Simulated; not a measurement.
Input for the program: R-revPBE/def2-TZVPPD on H2O (SMILES O). Files ending in .json are basis or fitting sets from the Basis Set Exchange.

Input:
```yaml
crystal:
  periodic: [false, false, false]
  atoms:
    - {symbol: O, position_ang: [-0.32912048, 0.46415497, 0.02710747]}
    - {symbol: H, position_ang: [-0.71488718, -0.33334068, -0.35451210]}
    - {symbol: H, position_ang: [0.54676287, 0.55023295, -0.36768104]}
basis:
  gaussian:
    orbitals: def2-TZVPPD.json
hamiltonian:
  xc: {name: revPBE}
scf: {lower_state_search: off}
```

Output:

```
WARN dft: RAYON_NUM_THREADS=2 ignored (pool sized by the plan → 2); use --threads N
Functional definition: revPBE
these checks for a lower state are left out or cut short: stability, starts, cluster_reference, orbital_swaps, neighbouring_geometries, increment
integrals: 0.01 GiB planned
302 factors; their error is unknown
mean field: 0.11 GiB planned
mean field evaluation 1: about -2074.6726 eV, gradient 5.9e1 eV
mean field evaluation 2: about -2045.1438 eV, gradient 1.3e2 eV
mean field evaluation 4: about -2080.1418 eV, gradient 1.1e0 eV
mean field evaluation 8: about -2080.1409 eV, gradient 2.0e-2 eV
mean field -2080.14093326 eV, -76.4437693273 hartree, gradient 1.0e-6 eV, S^2 0.000000; 0 other end points of the search recorded, 0 dependent functions left out
reference -2080.14098265 eV, -76.4437711423 hartree; 5, 5 occupied and 69, 69 virtual orbitals, 302 factors
Total energy: -2080.14098265 eV, -76.4437711423 hartree
Checks for a lower state left out: stability, starts, cluster_reference, orbital_swaps, neighbouring_geometries, increment
```

The calculation finished and met its thresholds.

Cost: very roughly 0.19 core-seconds.
